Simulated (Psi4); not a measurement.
# C2H4N+ (SMILES CC#[NH+]) at PBE/6-311+G(d,p) (sweep point 7)

What is the vertical ionisation energy of C2H4N+ at PBE/6-311+G** (sweep point 7)? 

The results are computed with Psi4 1.11.

**1. The system as given**

C2H4N+ has 7 atoms, charge +1, and is taken as a singlet. As SMILES, `CC#[NH+]`. The coordinates come from a GFN2-xTB relaxation.

Bond lengths: C1–C2 1.386 Å, C2–N3 1.148 Å, C1–H4 1.095 Å, C1–H5 1.095 Å, C1–H6 1.095 Å, N3–H7 1.002 Å. Angles: C1–C2–N3 179.8°, C2–C1–H4 110.0°, C2–C1–H5 110.2°, C2–C1–H6 110.2°, C2–N3–H7 179.6°, H4–C1–H5 108.8°, H4–C1–H6 108.8°, H5–C1–H6 108.8°.

**2. A single-point energy at PBE/6-311+G(d,p) (sweep point 7)**

Input file calc.in:

```
memory 1600 MB

molecule molecule1 {
  1 1
  C     -0.685640     0.519420    -0.277750
  C      0.367920    -0.273690     0.149730
  N      1.239250    -0.933880     0.500800
  H     -1.494910    -0.109310    -0.664790
  H     -0.352000     1.194970    -1.072680
  H     -1.070300     1.117170     0.555560
  H      1.995680    -1.514690     0.809120
  symmetry c1
}

set globals {
  puream               true
  scf_type             pk
  dft_radial_points    99
  dft_spherical_points 590
}

e_tot, wfn = energy('pbe/6-311+G**', return_wfn=True)
print_variables()
```

The run is started by

```sh
$ psi4 -i calc.in -o calc.out -n 1
```

calc.out:

```text
[...]
  Running in c1 symmetry.
[...]
  Nuclear repulsion =   66.184252515091089
[...]
  Multiplicity = 1
[...]
  Nalpha       = 11
  Nbeta        = 11
[...]
    Number of basis functions: 90
[...]
   @RKS iter   1:  -132.62218236285310    9.06652e-02   9.27065e-03 DIIS/ADIIS
[...]
   @RKS iter   9:  -132.92866483740710   -1.05934e-08   1.08622e-07 DIIS
[...]
    Orbital Energies [Eh]
    ---------------------
    Doubly Occupied:
       1A    -14.300524     2A    -10.247192     3A    -10.144527
       4A     -1.153926     5A     -0.965600     6A     -0.854286
       7A     -0.696331     8A     -0.661839     9A     -0.661782
      10A     -0.580160    11A     -0.580140
[...]
  @RKS Final Energy:  -132.92866483740710
   => Energetics <=
    Nuclear Repulsion Energy =             66.1842525150910888
    One-Electron Energy =                -303.1003603242791087
    Two-Electron Energy =                 122.7632453082393340
    DFT Exchange-Correlation Energy =     -18.7758023364584261
    Empirical Dispersion Energy =           0.0000000000000000
    VV10 Nonlocal Energy =                  0.0000000000000000
    Total Energy =                       -132.9286648374070978
[...]
 Multipole Moments:
 ------------------------------------------------------------------------------------
     Multipole            Electronic (a.u.)      Nuclear  (a.u.)        Total (a.u.)
 ------------------------------------------------------------------------------------
 L = 1.  Multiply by 2.5417464519 to convert [e a0] to [Debye]
 Dipole X            :          2.1280301           -1.9917418            0.1362883
 Dipole Y            :         -1.5993151            1.4888568           -0.1104583
 Dipole Z            :          0.8624276           -0.8056220            0.0568056
 Magnitude           :                                                    0.1843974
[...]
```

Run time: 7.8 s. Hardware: 1 thread of AMD EPYC 9R45 (Zen 5), shared host; peak memory 0.8 GiB.

**3. Doublet [C2H4N]2+, same level**

Input file calc.dat:

```
memory 1.6 GB

molecule {
  2 2
  C     -0.685640     0.519420    -0.277750
  C      0.367920    -0.273690     0.149730
  N      1.239250    -0.933880     0.500800
  H     -1.494910    -0.109310    -0.664790
  H     -0.352000     1.194970    -1.072680
  H     -1.070300     1.117170     0.555560
  H      1.995680    -1.514690     0.809120
  units angstrom
  symmetry c1
}

set basis 6-311+G**
set reference uks
set puream true
set scf_type pk
set dft_radial_points 99
set dft_spherical_points 590
set maxiter 150

result, w = energy("pbe", return_wfn=True)
```

The run is started by

```sh
$ psi4 calc.dat calc.out -n 1
```

calc.out:

```text
[...]
  Running in c1 symmetry.
[...]
  Nuclear repulsion =   66.184252515091089
[...]
  Multiplicity = 2
[...]
  Nalpha       = 11
  Nbeta        = 10
[...]
    Number of basis functions: 90
[...]
   @UKS iter   1:  -132.01281857302973    7.00029e-01   7.13940e-03 DIIS/ADIIS
[...]
   @UKS iter  17:  -132.20593264322514   -5.17309e-08   3.12612e-07 DIIS
[...]
   @S^2 Observed:                7.562308712E-01
[...]
    Orbital Energies [Eh]
    ---------------------
    Alpha Occupied:
       1A    -14.649672     2A    -10.569811     3A    -10.466158
       4A     -1.488393     5A     -1.275425     6A     -1.155790
       7A     -1.003790     8A     -0.985131     9A     -0.960487
      10A     -0.913944    11A     -0.881477
    Alpha Virtual:
      12A     -0.605952    13A     -0.586672    14A     -0.430192
      15A     -0.389319    16A     -0.340827    17A     -0.330316
      18A     -0.324786    19A     -0.311849    20A     -0.288544
      21A     -0.284193    22A     -0.247539    23A     -0.226839
      24A     -0.224179    25A     -0.147281    26A     -0.139023
[...]
  @UKS Final Energy:  -132.20593264322514
   => Energetics <=
    Nuclear Repulsion Energy =             66.1842525150910888
    One-Electron Energy =                -295.9370966540724908
    Two-Electron Energy =                 115.9570919529804769
    DFT Exchange-Correlation Energy =     -18.4101804572242180
    Empirical Dispersion Energy =           0.0000000000000000
    VV10 Nonlocal Energy =                  0.0000000000000000
    Total Energy =                       -132.2059326432251396
[...]
 Multipole Moments:
 ------------------------------------------------------------------------------------
     Multipole            Electronic (a.u.)      Nuclear  (a.u.)        Total (a.u.)
 ------------------------------------------------------------------------------------
 L = 1.  Multiply by 2.5417464519 to convert [e a0] to [Debye]
 Dipole X            :          1.6921934           -1.9917418           -0.2995483
 Dipole Y            :         -1.3867617            1.4888568            0.1020951
 Dipole Z            :          0.6808613           -0.8056220           -0.1247607
 Magnitude           :                                                    0.3401733
[...]
```

Run time: 20 s. Hardware: 1 thread of AMD EPYC 9R45 (Zen 5), shared host; peak memory 0.81 GiB.

**4. Outcome**

At PBE/6-311+G** (sweep point 7):

```
                                             quantity          value
                         singlet C2H4N+: total energy  -132.92866 Eh
                          singlet C2H4N+: HOMO energy      -15.79 eV
                          singlet C2H4N+: LUMO energy       -8.00 eV
                        singlet C2H4N+: HOMO–LUMO gap        7.79 eV
                      doublet [C2H4N]2+: total energy  -132.20593 Eh
doublet [C2H4N]2+: HOMO energy (highest over α and β)      -23.69 eV
 doublet [C2H4N]2+: LUMO energy (lowest over α and β)      -23.55 eV
                              doublet [C2H4N]2+: ⟨S²⟩          0.756
 vertical ionisation energy (to the doublet dication)      19.667 eV
```

Removing an electron at fixed nuclei costs 19.67 eV (454 kcal/mol). The negative HOMO energy of the first species, 15.79 eV, lies 3.88 eV below that difference.
